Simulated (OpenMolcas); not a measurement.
**CH6N+ (methanamine, conjugate acid) at RGE2/Sadlej_pVTZ (RICD fitting, PCM toluene)**

Aim: the energy change on altering one bond length of CH6N+ (methanamine, conjugate acid) at RGE2/Sadlej_pVTZ (RICD fitting, PCM toluene), from 2 runs. 

The calculation is run with OpenMolcas 26.06.

4 further runs of the same task are left out: 1 that didn't finish, 3 set aside as unsound or not needed.

## 1. The molecule

CH6N+: 8 atoms, total charge +1, spin state singlet. As SMILES, `C[NH3+]`. The shape is that of a PBE0-D4/def2-TZVP optimisation.

Bond lengths: C1–N2 1.497 Å, C1–H3 1.087 Å, C1–H4 1.088 Å, C1–H5 1.087 Å, N2–H6 1.023 Å, N2–H7 1.023 Å, N2–H8 1.023 Å. Some angles: C1–N2–H6 111.4°, C1–N2–H7 111.4°, C1–N2–H8 111.4°, N2–C1–H3 108.5°, N2–C1–H4 108.5°, N2–C1–H5 108.5°, H6–N2–H7 107.4°, H6–N2–H8 107.4°, H7–N2–H8 107.4°, H3–C1–H4 110.4°.

## 2. The energy at RGE2/Sadlej_pVTZ (RICD fitting, PCM toluene)

job.inp reads:

```
&gateway
 coord
 8
 angstrom
 C       -0.225100       0.293000      -0.663400
 N        0.218700      -0.284600       0.644500
 H       -0.041000      -0.440800      -1.444600
 H       -1.286800       0.519400      -0.597800
 H        0.345600       1.199300      -0.851500
 H        0.065500       0.371300       1.413900
 H        1.214900      -0.515300       0.632300
 H       -0.291800      -1.142300       0.866700
 basis = Sadlej_pVTZ
 group = NoSym
 ricd
 rf-input
 PCM-Model
 Solvent=toluene
 End of RF-Input

&seward

&scf
 charge = 1
 ksdft = RGE2
 prorbitals = 1 1
```

Run with:

```sh
$ export MOLCAS_MEM=1860
$ pymolcas job.inp > job.log
```

What it wrote:

```text
--- Start Module: gateway ---
[...]
--- Stop Module: gateway /rc=_RC_ALL_IS_WELL_ ---
--- Start Module: seward ---
[...]
      Basis functions          102
--- Stop Module: seward /rc=_RC_ALL_IS_WELL_ ---
[...]
--- Start Module: scf ---
[...]
       Convergence after  13 Iterations
[...]
::    Total KS-DFT energy                             -95.8632629199
[...]
      Total spin, S                                     0.0000000000
[...]
      Total electronic charge=   18.000000
      Total            charge=    1.000000
[...]
      Dipole Moment (debye):
      Origin of the operator (angstrom)=    0.0115   -0.0149    0.0338
                   X=  7.2827E-01               Y= -9.4828E-01               Z=  2.1450E+00           Total=  2.4557E+00
      Center of Charge (angstrom)
[...]
--- Stop Module: scf /rc=_RC_ALL_IS_WELL_ ---
[...]
```

It took 14 s on 1 thread of Arm Neoverse V1, shared host; peak memory 0.22 GiB.

## 3. The distorted shape

job.inp reads:

```
&GATEWAY
 COORD
 8
 angstrom
 C       -0.243504       0.366356      -0.585306
 N        0.200296      -0.211244       0.722594
 H       -0.041000      -0.440800      -1.444600
 H       -1.305204       0.592756      -0.519706
 H        0.327196       1.272656      -0.773406
 H        0.047096       0.444656       1.491994
 H        1.196496      -0.441944       0.710394
 H       -0.310204      -1.068944       0.944794
 BASIS=Sadlej_pVTZ
 GROUP=NoSym
 RICD
 RF-INPUT
 PCM-Model
 Solvent=toluene
 End of RF-Input

&SEWARD

&SCF
 CHARGE=1
 KSDFT=RGE2
 PRORBITALS=1 1
```

Run with:

```sh
$ export MOLCAS_MEM=1860
$ pymolcas job.inp > job.log
```

What it wrote:

```text
--- Start Module: gateway ---
[...]
--- Stop Module: gateway /rc=_RC_ALL_IS_WELL_ ---
--- Start Module: seward ---
[...]
      Basis functions          102
--- Stop Module: seward /rc=_RC_ALL_IS_WELL_ ---
[...]
--- Start Module: scf ---
[...]
       Convergence after  15 Iterations
[...]
::    Total KS-DFT energy                             -95.8595027157
[...]
      Total spin, S                                     0.0000000000
[...]
      Total electronic charge=   18.000000
      Total            charge=    1.000000
[...]
      Dipole Moment (debye):
      Origin of the operator (angstrom)=   -0.0064    0.0561    0.1094
                   X=  7.2999E-01               Y= -9.5608E-01               Z=  2.1352E+00           Total=  2.4507E+00
      Center of Charge (angstrom)
[...]
--- Stop Module: scf /rc=_RC_ALL_IS_WELL_ ---
[...]
```

Wall time 15 s (1 thread of Arm Neoverse V1, shared host); peak memory 0.22 GiB.

## 4. What came out

At RGE2/Sadlej_pVTZ (RICD fitting, PCM toluene):

| quantity | value |
| --- | --- |
| first shape: total energy | -95.86326 Eh |
| first shape: HOMO energy | -12.50 eV |
| first shape: LUMO energy | -3.10 eV |
| first shape: HOMO–LUMO gap | 9.40 eV |
| distorted shape: total energy | -95.85950 Eh |
| distorted shape: HOMO energy | -12.12 eV |
| distorted shape: LUMO energy | -3.11 eV |
| distorted shape: HOMO–LUMO gap | 9.01 eV |
| energy change with the C1–H3 bond stretched from 1.087 to 1.196 Å | 0.102 eV |

What this shows: With the C1–H3 bond stretched from 1.087 to 1.196 Å the energy rises by 0.10 eV (2.4 kcal/mol). The first shape isn't relaxed at this level, so the change isn't measured from a minimum. Mulliken charges (first shape) run from -0.52 on H5 to +3.00 on C1; they depend strongly on the basis.
